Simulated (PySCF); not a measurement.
**Which orbitals make which state**

C5H8O.
Cartesian coordinates in Å at the PBE0-D3(BJ)/def2-SVP level; atoms count from 1:
```xyz
14
C5H8O angstrom
C     -1.0129   -0.5398   -0.3395
C     -0.8927    0.5979    0.6879
C      0.5141    1.1077    0.4912
O      0.8693    1.2829   -0.8693
C      1.2931    0.0938   -0.2228
C      0.4106   -1.0966   -0.5073
H     -1.7385   -1.3093   -0.0392
H     -1.3528   -0.1250   -1.2988
H     -0.9906    0.2252    1.7220
H     -1.6551    1.3800    0.5466
H      0.9659    1.8140    1.1980
H      2.3764   -0.0191   -0.0972
H      0.6308   -1.8836    0.2343
H      0.5825   -1.5282   -1.5058
```

Method: TDDFT B3LYP/def2-SVPD, vertical, gas phase, core orbitals frozen in the response (PySCF 2.14.0, density-fitted response routines).

Orbital energies (eV): HOMO-3 -9.53, HOMO-2 -9.46, HOMO-1 -8.04, HOMO -7.41, LUMO 0.50, LUMO+1 1.12, LUMO+2 1.20.

Computed singlets:

```json
{"state": "S1", "E (eV)": "7.06", "f": "0.0075"}
{"state": "S2", "E (eV)": "7.61", "f": "0.0042"}
{"state": "S3", "E (eV)": "7.64", "f": "0.057"}
{"state": "S4", "E (eV)": "7.75", "f": "0.015"}
{"state": "S5", "E (eV)": "8.07", "f": "0.0027"}
{"state": "S6", "E (eV)": "8.25", "f": "0.0010"}
{"state": "S7", "E (eV)": "8.26", "f": "0.0013"}
{"state": "S8", "E (eV)": "8.35", "f": "0.0024"}
{"state": "S9", "E (eV)": "8.36", "f": "0.0024"}
{"state": "S10", "E (eV)": "8.57", "f": "0.033"}
```

Task: Which orbital pair leads each of S1, S4, S6 and S9, and how does its energy difference Δε compare with the excitation energy?

Result: 

```csv
state,leading configuration,weight,Δε (eV),E (eV),E − Δε (eV),f,other configurations
S1,HOMO→LUMO,0.97,7.91,7.06,-0.85,0.0075,–
S4,HOMO→LUMO+2,0.98,8.60,7.75,-0.85,0.015,–
S6,HOMO-1→LUMO+1,0.97,9.16,8.25,-0.91,0.0010,–
S9,HOMO-1→LUMO+2,0.96,9.24,8.36,-0.88,0.0024,–
```

E − Δε runs from -0.91 to -0.85 eV. Among themselves, these states come in the order of their orbital differences.

H and L stand for HOMO and LUMO. The other states: S2 7.61 eV, f 0.0042, H→L+1 (58%), H-1→L (39%); S3 7.64 eV, f 0.057, H-1→L (59%), H→L+1 (39%); S5 8.07 eV, f 0.0027, H→L+3 (89%); S7 8.26 eV, f 0.0013, H→L+4 (70%), H→L+8 (17%); S8 8.35 eV, f 0.0024, H→L+5 (72%), H→L+6 (20%); S10 8.57 eV, f 0.033, H→L+6 (70%), H→L+5 (23%).

Task: Which computed triplets share their leading configuration (75% or more) with a singlet, and how far apart are the partners?

Result: 

```json
{"configuration": "HOMO→LUMO", "triplet": "T1", "E(T) (eV)": "6.93", "singlet": "S1", "E(S) (eV)": "7.06", "E(S) − E(T) (eV)": "+0.13"}
{"configuration": "HOMO→LUMO+2", "triplet": "T4", "E(T) (eV)": "7.70", "singlet": "S4", "E(S) (eV)": "7.75", "E(S) − E(T) (eV)": "+0.06"}
```

The 4 triplets are Tamm–Dancoff values, the singlets full response.

Summed over the main configurations (up to three a state, each over 8%) of all 10 singlets, the electron leaves HOMO with weight 6.55 and HOMO-1 with weight 2.91.

The vertical ionisation energy (ΔSCF) is 9.85 eV, 1.28 eV above S10.

One conformer stands for the species.

Time and hardware: the TDDFT B3LYP/def2-SVPD run behind this (14 atoms in its input) needed 78 s of wall time on one thread of Arm Neoverse V1, with a peak memory of 0.89 GiB. The host was shared with other jobs.
